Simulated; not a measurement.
Process, species as SMILES: C(C)#N [acetonitrile] + H+ -> CC#[NH+] (at N, the best of the heteroatom sites tried; carbon was not tried)

Wanted: proton affinity (electronic), in kcal/mol. Positive where the reaction releases energy. Conventions: six Cartesian d functions in 6-31G* and its kin unless marked 5d; non-relativistic; no dispersion term unless named; no spin-orbit coupling; frozen cores in correlated levels. CBS(X,Y): correlation extrapolated as X^-3; Hartree-Fock from the larger set. [CCSD(T)-MP2]/basis is that difference in the basis named. First-principles rows: single points at B3LYP-D3(BJ) geometries.

```json
[
 {"species": "CC#N", "coefficient": "+1", "E at B3LYP/6-31G*, Eh": "-132.75458", "E at wB97M-V/def2-TZVPD, Eh": "-132.75160"},
 {"species": "H+", "coefficient": "+1", "E at B3LYP/6-31G*, Eh": "0.00000", "E at wB97M-V/def2-TZVPD, Eh": "0.00000"},
 {"species": "CC#[NH+]", "coefficient": "-1", "E at B3LYP/6-31G*, Eh": "-133.06392", "E at wB97M-V/def2-TZVPD, Eh": "-133.05607"}
]
```

Coupled cluster is a level with limits of its own, used here on species with T1 under 0.025 (0.045 for open shells) and stable references: RI-MP2/CBS(cc-pVTZ,cc-pVQZ)+[CCSD(T)-MP2]/cc-pVTZ. Value to compare with, RI-MP2/CBS(cc-pVTZ,cc-pVQZ)+[CCSD(T)-MP2]/cc-pVTZ: 192.2 kcal/mol. 1 Eh = 627.5095 kcal/mol.

Question: Compute it at each level from the table, and compare with RI-MP2/CBS(cc-pVTZ,cc-pVQZ)+[CCSD(T)-MP2]/cc-pVTZ.

Answer: 
- B3LYP/6-31G*: the sum of coefficient times E is 0.30934 Eh, or 194.11 kcal/mol. Result: 194.1 kcal/mol. Its difference against RI-MP2/CBS(cc-pVTZ,cc-pVQZ)+[CCSD(T)-MP2]/cc-pVTZ is 1.9 kcal/mol.
- wB97M-V/def2-TZVPD: the sum of coefficient times E is 0.30447 Eh, or 191.06 kcal/mol. Result: 191.1 kcal/mol. Its difference against RI-MP2/CBS(cc-pVTZ,cc-pVQZ)+[CCSD(T)-MP2]/cc-pVTZ is -1.1 kcal/mol.
